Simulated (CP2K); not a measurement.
# C4H9F (1-fluorobutane) at PM6

What is the vertical singlet–triplet gap of C4H9F (1-fluorobutane) at PM6? 

Program for the calculation: CP2K 2026.2.

3 further runs of the same task are left out: 1 that didn't finish, 2 set aside as unsound or not needed.

### 1 The molecule

The species is C4H9F (14 atoms), meant as a singlet with charge 0. As SMILES, `CCCCF`. Geometry: relaxed at GFN2-xTB. This is one conformer, not always the lowest.

Bond lengths: C1–C2 1.525 Å, C2–C3 1.528 Å, C3–C4 1.522 Å, C4–F5 1.376 Å, C1–H6 1.088 Å, C1–H7 1.088 Å, C1–H8 1.087 Å, C2–H9 1.092 Å, C2–H10 1.092 Å, C3–H11 1.092 Å, C3–H12 1.092 Å, C4–H13 1.094 Å, C4–H14 1.096 Å. Some angles: C1–C2–C3 113.2°, C2–C3–C4 112.6°, C3–C4–F5 110.0°, C1–C2–H9 108.9°, C1–C2–H10 109.5°, C3–C2–H9 108.2°, C3–C2–H10 109.4°, C2–C1–H6 110.2°, C2–C1–H7 110.5°, C2–C1–H8 111.2°.

### 2 Energy and gradient at PM6

Contents of molecule.xyz:

```xyz
14

C     -1.461700    -0.656600    -0.459640
C     -0.003920    -0.523340    -0.885640
C      0.706900     0.661090    -0.232920
C      0.873070     0.486300     1.269800
F      1.636210     1.511110     1.781550
H     -1.948250    -1.444690    -1.029590
H     -1.997130     0.273190    -0.637850
H     -1.541770    -0.904920     0.595380
H      0.036560    -0.390850    -1.968630
H      0.531880    -1.444420    -0.645360
H      0.150380     1.580590    -0.424630
H      1.701120     0.774670    -0.671070
H     -0.083240     0.521930     1.799790
H      1.399870    -0.444050     1.508810
```

Contents of qs.inp:

```
&GLOBAL
   PROJECT qs
   RUN_TYPE ENERGY_FORCE
   PRINT_LEVEL MEDIUM
&END GLOBAL

&FORCE_EVAL
   METHOD QUICKSTEP
   &DFT
      &QS
         METHOD PM6
         EPS_DEFAULT 1.0E-10
         &SE
            &COULOMB
               CUTOFF [angstrom] 50
               RC_RANGE [angstrom] 0
            &END COULOMB
            &EXCHANGE
               CUTOFF [angstrom] 50
               RC_RANGE [angstrom] 0
            &END EXCHANGE
         &END SE
      &END QS
      &POISSON
         PERIODIC NONE
         POISSON_SOLVER ANALYTIC
      &END POISSON
      &SCF
         SCF_GUESS ATOMIC
         EPS_SCF 1.0E-07
         MAX_SCF 40
         &OT
            MINIMIZER DIIS
            PRECONDITIONER FULL_ALL
         &END OT
         &OUTER_SCF
            EPS_SCF 1.0E-07
            MAX_SCF 10
         &END OUTER_SCF
      &END SCF
      &PRINT
         &MOMENTS
            PERIODIC F
            REFERENCE COM
            MAX_MOMENT 1
         &END MOMENTS
         &MO_CUBES
            NLUMO 1
            NHOMO -1
            WRITE_CUBE F
         &END MO_CUBES
         &HIRSHFELD OFF
         &END HIRSHFELD
      &END PRINT
   &END DFT
   &SUBSYS
      &CELL
         ABC 15.7 15 15.8
         PERIODIC NONE
      &END CELL
      &TOPOLOGY
         COORD_FILE_NAME molecule.xyz
         COORD_FILE_FORMAT XYZ
         &CENTER_COORDINATES
         &END CENTER_COORDINATES
      &END TOPOLOGY
   &END SUBSYS
   &PRINT
      &FORCES ON
      &END FORCES
   &END PRINT
&END FORCE_EVAL
```

Run with:

```console
$ OMP_NUM_THREADS=1 cp2k.psmp -i qs.inp -o qs.out
```

The log of the run:

```text
CP2K| version string:                                       CP2K version 2026.2
[...]
 GLOBAL| Method name                                                        CP2K
[...]
 GLOBAL| Run type                                                   ENERGY_FORCE
[...]
                             - Atoms:                                         14
[...]
                             - Spherical basis functions:                     29
[...]
 Number of electrons:                                                         32
[...]
     1 OT DIIS     0.15E+00    0.0     0.28796568       -33.1803497927 -3.32E+01
[...]
     9 OT DIIS     0.15E+00    0.0     0.00000004       -39.8374247467 -3.24E-12
  *** SCF run converged in     9 steps ***
  Core-core repulsion energy [eV]:                           2601.45306113603101
  Core Hamiltonian energy [eV]:                             -1760.36341708388659
  Two-electron integral energy [eV]:                        -3850.24220138056307
  Electronic energy [eV]:                                   -3685.48451777416813
  Total energy [eV]:                                        -1084.03145663813734
  Atomic reference energy [eV]:                              1080.98184603018626
  Heat of formation [kcal/mol]:                               -70.32569686521445
[...]
 SE_DIPOLE| Moment [Debye]          1.04799140       1.30323122       0.90868015
 SE_DIPOLE| Derivative [a.u.]       0.00000000       0.00000000       0.00000000
 *** WARNING in qs_scf_post_se.F:140 :: Printing of MO cube files not ***
 *** implemented for Semi-Empirical method.                           ***
 ENERGY| Total FORCE_EVAL ( QS ) energy [hartree]            -39.837424746663729
 FORCES| Atomic forces [hartree/bohr]
 FORCES|   Atom     x               y               z               |f|
 FORCES|      1  3.37939905E-03  4.38548305E-04 -1.04964880E-03   3.56572926E-03
 FORCES|      2 -2.09372621E-03  2.16210183E-03  5.00059437E-03   5.83646450E-03
 FORCES|      3  2.73650985E-04  2.45291505E-04  4.91180707E-03   4.92553566E-03
 FORCES|      4  1.23636658E-03 -6.65443247E-04  4.43372549E-03   4.65073529E-03
 FORCES|      5  1.81214908E-04  5.48466009E-04 -1.24484295E-03   1.37232933E-03
 FORCES|      6 -3.93420870E-03 -3.20337637E-03 -1.59185406E-03   5.31729420E-03
 FORCES|      7 -4.43088903E-03  3.19663516E-03  2.60403587E-04   5.46983217E-03
 FORCES|      8 -2.23993631E-03 -7.54472047E-04  4.42217470E-03   5.01419703E-03
 FORCES|      9  1.61178024E-03 -8.25199886E-04 -9.65929255E-03   9.82754918E-03
 FORCES|     10  4.27834074E-03 -7.90306426E-03 -3.61179342E-04   8.99405774E-03
 FORCES|     11 -3.14363183E-03  8.61771608E-03 -4.32126838E-03   1.01400598E-02
 FORCES|     12  7.46741699E-03  3.09180137E-03 -7.43337055E-03   1.09807354E-02
 FORCES|     13 -5.46020144E-03 -3.96387573E-05  3.67907460E-03   6.58414466E-03
[...]
```

It took 1.3 s on 1 thread of Intel Xeon Platinum 8488C (Sapphire Rapids), shared host; peak memory 0.19 GiB.

### 3 The triplet, same level

molecule.xyz is that of step 2.

Contents of qs.inp:

```
&FORCE_EVAL
    METHOD QS
    &DFT
        MULTIPLICITY 3
        UKS T
        &QS
            METHOD PM6
            EPS_DEFAULT 1.0E-10
            &SE
                &COULOMB
                    CUTOFF [angstrom] 50
                    RC_RANGE [angstrom] 0
                &END COULOMB
                &EXCHANGE
                    CUTOFF [angstrom] 50
                    RC_RANGE [angstrom] 0
                &END EXCHANGE
            &END SE
        &END QS
        &POISSON
            PERIODIC NONE
            POISSON_SOLVER ANALYTIC
        &END POISSON
        &SCF
            SCF_GUESS ATOMIC
            EPS_SCF 1.0E-07
            MAX_SCF 150
            &DIAGONALIZATION
                ALGORITHM STANDARD
            &END DIAGONALIZATION
            &MIXING
                METHOD DIRECT_P_MIXING
                ALPHA 0.4
            &END MIXING
        &END SCF
        &PRINT
            &MOMENTS
                PERIODIC F
                REFERENCE COM
                MAX_MOMENT 1
            &END MOMENTS
            &MO ON
                ENERGIES T
                OCCUPATION_NUMBERS T
                NDIGITS 6
                &EACH
                    QS_SCF 0
                &END EACH
                ADD_LAST NUMERIC
            &END MO
            &HIRSHFELD OFF
            &END HIRSHFELD
        &END PRINT
    &END DFT
    &SUBSYS
        &CELL
            ABC 15.7 15 15.8
            PERIODIC NONE
        &END CELL
        &TOPOLOGY
            COORD_FILE_NAME molecule.xyz
            COORD_FILE_FORMAT XYZ
            &CENTER_COORDINATES
            &END CENTER_COORDINATES
        &END TOPOLOGY
    &END SUBSYS
    &PRINT
        &FORCES ON
        &END FORCES
    &END PRINT
&END FORCE_EVAL
&GLOBAL
    PROJECT qs
    RUN_TYPE ENERGY_FORCE
    PRINT_LEVEL MEDIUM
&END GLOBAL
```

Run with:

```console
$ OMP_NUM_THREADS=1 cp2k.psmp qs.inp > qs.out
```

The log of the run:

```text
CP2K| version string:                                       CP2K version 2026.2
[...]
 GLOBAL| Method name                                                        CP2K
[...]
 GLOBAL| Run type                                                   ENERGY_FORCE
[...]
                             - Atoms:                                         14
[...]
                             - Spherical basis functions:                     29
[...]
 Number of electrons:                                                         17
[...]
     1 P_Mix/Diag. 0.40E+00    0.0     0.41392185       -31.3175397556 -3.13E+01
[...]
    45 DIIS/Diag.  0.20E-06    0.0     0.00000005       -39.5921621466 -4.26E-13
  *** SCF run converged in    45 steps ***
  Core-core repulsion energy [eV]:                           2601.45306113603101
  Core Hamiltonian energy [eV]:                             -1757.29546912461433
  Two-electron integral energy [eV]:                        -3843.03022778522927
  Electronic energy [eV]:                                   -3678.81058301722896
  Total energy [eV]:                                        -1077.35752188119818
  Atomic reference energy [eV]:                              1080.98184603018626
  Heat of formation [kcal/mol]:                                83.57890701798961
[...]
 SE_DIPOLE| Moment [Debye]          1.31686948       1.74599417       0.67337815
 SE_DIPOLE| Derivative [a.u.]       0.00000000       0.00000000       0.00000000
 ENERGY| Total FORCE_EVAL ( QS ) energy [hartree]            -39.592162146565087
 FORCES| Atomic forces [hartree/bohr]
 FORCES|   Atom     x               y               z               |f|
 FORCES|      1  3.18501363E-03  4.33963872E-04 -7.95505848E-04   3.31141450E-03
 FORCES|      2 -2.64707326E-03  1.24190208E-03  2.68600685E-03   3.97038416E-03
 FORCES|      3 -1.98099401E-03 -7.46027592E-03  1.84024462E-02   1.99557029E-02
 FORCES|      4 -3.95331983E-02 -4.29876870E-02 -7.48716421E-02   9.49556623E-02
 FORCES|      5  4.75201992E-02  6.24539974E-02  4.04953638E-02   8.83093744E-02
 FORCES|      6 -3.96251627E-03 -3.18982691E-03 -1.59125411E-03   5.32997378E-03
 FORCES|      7 -4.37823909E-03  3.17534293E-03  1.21515064E-04   5.40985639E-03
 FORCES|      8 -2.10049809E-03 -7.28330900E-04  4.30304304E-03   4.84342209E-03
 FORCES|      9  1.40163395E-03 -1.22999711E-03 -9.67264661E-03   9.85076460E-03
 FORCES|     10  3.98000087E-03 -7.62670651E-03 -6.05280035E-04   8.62400273E-03
 FORCES|     11 -2.52867303E-03  9.50889382E-03 -3.49076541E-03   1.04402439E-02
 FORCES|     12  7.96479661E-03  4.04194420E-03 -6.58672979E-03   1.10977614E-02
 FORCES|     13 -5.80629419E-03 -7.46946919E-03  1.57904512E-02   1.84077259E-02
[...]
```

Run time: 1.1 s. Hardware: 1 thread of Intel Xeon Platinum 8488C (Sapphire Rapids), shared host; peak memory 0.19 GiB.

### 4 Results

At PM6:

| quantity | value |
| --- | --- |
| singlet: total energy | -39.83742 Eh |
| singlet: dipole moment | 1.90 D |
| singlet: heat of formation at this unrelaxed shape | -70.3 kcal/mol |
| singlet: largest force on an atom | 0.565 eV/Å |
| triplet: total energy | -39.59216 Eh |
| triplet: dipole moment | 2.29 D |
| triplet: HOMO energy (highest over α and β) | -6.38 eV |
| triplet: heat of formation at this unrelaxed shape | 83.6 kcal/mol |
| triplet: largest force on an atom | 4.883 eV/Å |
| vertical energy of the triplet above the singlet | 6.674 eV |

At this shape the triplet lies 6.67 eV (154 kcal/mol) above the singlet. The largest force (singlet) is 0.56 eV/Å: the shape isn't a stationary point for this species at this level.
